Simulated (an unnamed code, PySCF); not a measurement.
Wanted: the gas-phase enthalpy of formation of C#CC(F)(F)F [3,3,3-trifluoroprop-1-yne] at 298 K. Reaction (SMILES): C#CC(F)(F)F + 4 C (CH4) -> C#C (C2H2) + CC (C2H6) + 3 CF (CH3F) [fluoromethane]; bond separation energy.

Geometries: B3LYP-D3(BJ)/def2-TZVP minima from the unnamed code. Correlated levels leave the core frozen unless marked. UHF or UKS for open shells. No spin-orbit coupling. No relativistic terms. Basis-set limits of correlation are two-point, X^-3; Hartree-Fock from the larger set. [CCSD(T)-MP2]/basis is that difference in the basis named. Thermal terms are rigid-rotor harmonic-oscillator values from B3LYP-D3(BJ) frequencies (unnamed code or PySCF) at 298.15 K and 1 atm. 1 Eh = 627.5095 kcal/mol. PBE is always shown; the other two functionals were drawn at random. The atomisation route leaves out scalar relativity and anharmonic zero-point terms, the atoms' spin-orbit terms, and in the frozen-core level the core correlation. Atomic data: G2/97 table in ASE.

Tabulated enthalpies of formation of the partners: C#C (C2H2) 54.6 kcal/mol, ATcT 1.112; C (CH4) -17.8 kcal/mol, ATcT 1.112; CC (C2H6) -20.0 kcal/mol, ATcT 1.112; CF (CH3F) -56.5 kcal/mol, ATcT 1.112.

```tsv
level	computed ΔH of the reaction (kcal/mol)	ΔHf by atomisation and measured atoms (kcal/mol)
PBE/def2-TZVPD (unnamed code)	38.4	-137.0
r2SCAN-D4/def2-TZVPD (unnamed code + dftd4)	42.3	-105.6
PBE0-D4/def2-TZVPD (unnamed code + dftd4)	38.2	-107.4
RI-MP2/CBS(cc-pVTZ,cc-pVQZ)+[CCSD(T)-MP2]/cc-pVTZ (unnamed code)	37.0	-99.9
```

Q: Derive ΔHf from the reaction at each level, and compare how far the levels part by the two routes.

A: 
The partners sum to -63.7 kcal/mol (products minus other reactants), so ΔHf = (-63.7 - ΔH):
- PBE/def2-TZVPD: -102.1
- r2SCAN-D4/def2-TZVPD: -106.0
- PBE0-D4/def2-TZVPD: -101.9
- RI-MP2/CBS(cc-pVTZ,cc-pVQZ)+[CCSD(T)-MP2]/cc-pVTZ: -100.7
All levels span 5.3 kcal/mol by the reaction and 37.1 by atomisation; without PBE they span 5.3 and 7.5. The target has no sound value in the tables used.
